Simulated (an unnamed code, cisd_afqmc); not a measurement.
System: CH3O, charge 0, doublet. CH3O (SMILES [CH2]O, doublet).
wB97X-D3(BJ)/def2-SVP geometry:
```xyz
5

C     -0.4364    -0.3227     0.4148
O      0.3719     0.2847    -0.4932
H     -0.1371    -0.3287     1.4700
H     -1.4948    -0.3068     0.1434
H      1.2748     0.2945    -0.1558
```
Charge 0, spin multiplicity 2.

Total energies in cc-pVDZ, 13 correlated electrons, 2 frozen orbitals. UHF or UKS for unpaired electrons; spin-orbit terms are left out. Correlated methods leave the cores frozen. No relativity. AFQMC is phaseless with a CISD trial state; ± is one standard error, without the phaseless bias. Outlying blocks are dropped, and bars are widened where a walk drifts. Over all cases where full CI ran beside it in this data, AFQMC minus full CI had a median of +0.1 mEh and passed +0.4 mEh in a tenth of the cases.

| method | program | energy (Eh) | minus AFQMC/CISD (mEh) |
|---|---|---|---|
| HF | unnamed code | -114.42374 | 341.8 ± 0.2 |
| MP2 | unnamed code | -114.73334 | 32.2 ± 0.2 |
| CCSD | unnamed code | -114.75703 | 8.5 ± 0.2 |
| CCSD(T) | unnamed code | -114.76437 | 1.2 ± 0.2 |
| AFQMC/CISD | cisd_afqmc | -114.7655 ± 0.0002 | 0.0 |

The unnamed code is an electronic-structure program.
